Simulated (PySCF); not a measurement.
Gas-phase reaction: 3 C₅H₆ (cyclopentadiene) = 2 C₆H₆ + C₃H₆ (cyclic)

Energies from PySCF (xtb for GFN2), thermal terms from the rigid-rotor harmonic-oscillator model, ideal gas at 1 bar. The comparison is the NASA 1993 polynomial table, which mixes measured and estimated data. † marks an energy on the PBE0/def2-TZVP geometry and frequencies; other levels use their own. MP2 freezes the core. All species are closed-shell singlets. B3LYP is the form with VWN-RPA correlation. For this reaction the table lies outside the span of B3LYP, M06-2X, MP2, r2SCAN, ωB97M-V, ωB97X-V in their largest bases here; which side is off was not settled. MP2 isn't extrapolated to the basis-set limit; its ΔH°(298 K) is -224.0 kJ in def2-SVP and -216.4 kJ in def2-TZVPP. The harmonic model lacks anharmonicity and excited electronic states, which grow with temperature; levels with a mode under 35 cm⁻¹ are left out. The table's entry may be an old estimate for C₅H₆ (cyclopentadiene) (not checked at source). Warning, point group unlike the PBE0 one: C₅H₆ (cyclopentadiene) (GFN2-xTB).

```
level              ΔH°(298 K), kJ  minus table  ΔG°(1600 K), kJ
-----------------  --------------  -----------  ---------------
table                      -183.8            -            -99.1
B3LYP/def2-TZVP†           -215.9        -32.1           -133.1
GFN2-xTB                   -159.2         24.6            -52.0
M06-2X/def2-TZVP†          -216.2        -32.4           -133.4
MP2/def2-SVP†              -224.0        -40.2           -141.3
MP2/def2-TZVPP†            -216.4        -32.6           -133.6
PBE/def2-TZVP†             -198.7        -14.9           -115.9
PBE0/def2-TZVP             -204.1        -20.3           -121.3
```
